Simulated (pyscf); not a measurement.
# Hydrogen abstraction: NH₃ + F• → NH₂• + HF

Gas phase, doublet surface, charge 0. Bonds broken: N1–H2. Bonds formed: H2–F5. Optimised with ωB97X-D3(BJ)/def2-SVP in PySCF. Correlated levels are frozen-core, on RHF or UHF. ΔMP2 is the change of the MP2 total energy from the triple- to the quadruple-zeta basis.

Transition state (Å):

```xyz
5

N     -0.1734     0.8509    -0.3202
H      0.2116     0.6138    -1.2819
H      0.5164     0.6207     0.3946
H     -1.0288     0.3225    -0.1505
F      0.5675    -0.7420    -1.5498
```

One imaginary mode, 532i cm⁻¹; descent along it reached the two sides named, in the forms told below.

```json
[
 {"bond": "N1–H2", "change": "breaks", "reactant side (Å)": "1.015", "saddle": "1.063", "product side": "1.771"},
 {"bond": "H2–F5", "change": "forms", "reactant side (Å)": "2.068", "saddle": "1.427", "product side": "0.941"}
]
```

Electronic energies relative to the separated reactants (kJ/mol):

| level | barrier | reaction energy | reverse barrier |
|---|---|---|---|
| ωB97X-D3(BJ)/def2-TZVP | -62.7 | -95.8 | 33.1 |
| PBE/def2-TZVP | -132.2 | -112.7 | -19.4 |
| r²SCAN/def2-TZVP | -105.0 | -108.7 | 3.7 |
| B3LYP-D3(BJ)/def2-TZVP | -91.1 | -102.2 | 11.1 |
| PBE0-D3(BJ)/def2-TZVP | -80.2 | -97.6 | 17.4 |
| M06-2X/def2-TZVP | -48.0 | -97.1 | 49.1 |
| ωB97M-D3(BJ)/def2-TZVP | -60.9 | -95.6 | 34.7 |
| HF/def2-TZVP | 78.2 | -52.3 | 130.5 |
| MP2/def2-QZVPP | -5.7 | -117.5 | 111.8 |
| CCSD/def2-TZVPP | -20.9 | -101.4 | 80.4 |
| CCSD(T)/def2-TZVPP | -34.7 | -103.5 | 68.8 |
| CCSD(T)/def2-TZVPP + ΔMP2(QZVPP) | -37.6 | -107.7 | 70.1 |

With CCSD(T)/def2-TZVPP + ΔMP2(QZVPP) energies and thermal terms (ideal gas, 1 atm, RRHO with modes under 100 cm⁻¹ raised to 100, one conformer, R ln 2 for rigid chiral ones), in kJ/mol:

```tsv
T (K)	ΔH‡	ΔG‡	ΔH	ΔG
298	-43.4	-15.4	-120.9	-128.2
600	-45.0	13.7	-119.7	-136.3
900	-45.9	43.3	-119.9	-144.6
1200	-46.7	73.1	-121.1	-152.7
```

On the reactant side the descent ends in a bound adduct, 71.0 kJ/mol under the separated species and 8.3 kJ/mol under the saddle at ωB97X-D3(BJ)/def2-TZVP. On the product side the descent ends in a bound adduct, 44.7 kJ/mol under the separated species and 77.8 kJ/mol under the saddle at ωB97X-D3(BJ)/def2-TZVP. At ωB97X-D3(BJ), M06-2X, ωB97M-D3(BJ), MP2, CCSD, CCSD(T), CCSD(T) the saddle lies under the separated reactants, which points to a path from their complex (located at ωB97X-D3(BJ) alone). At PBE, r²SCAN, B3LYP-D3(BJ), PBE0-D3(BJ) this geometry lies under the reactants; that is no barrier but a single point on another level's saddle. At PBE this geometry also lies under the separated products; no saddle was sought at that level. One saddle was located; it need not be the lowest between these sides. The angle at the transferred H is 118°: a bent, side-on saddle. The CCSD(T) − MP2 part came from the unnamed code, without density fitting, on the same reference. An open-shell T1 diagnostic exceeds 0.045. Left out: orbital degeneracy and the spin-orbit lowering of F.
